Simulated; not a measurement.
**Rock-salt PbSe: smallest direct gap on the k points sampled by level of theory**

No measured gap is used here.

```tsv
level (code)	value (eV)	cell (Å³/atom)
LDA	0.19	28.71
PBE	0.29	28.71
PBE0	1.23	28.71
Hartree–Fock	5.60	32.85
G0W0@HSE06	0.86	28.71
```

Computed values are for a static lattice. Spin–orbit coupling is included only where a level's name says +SOC; with heavier elements it mostly lowers gaps and can invert bands.  Hartree–Fock: the cell is over a tenth larger than the published one, in the same rock-salt structure; the level leaves out electron correlation, which would draw the atoms closer. G0W0@HSE06: filled d or f shells below the valence bands can shift G0W0 gaps through exchange with them, which wasn't tested here. G0W0@HSE06: GW on a hybrid start was not checked against another program. Values are at the measured cell; Hartree–Fock at the level's own relaxed cell. Cutoffs and k meshes differ between the levels. The program's density-functional and Hartree–Fock values are scalar-relativistic unless marked +SOC, with PAW data made under PBE.

The program is a quantum-chemistry and plane-wave code.
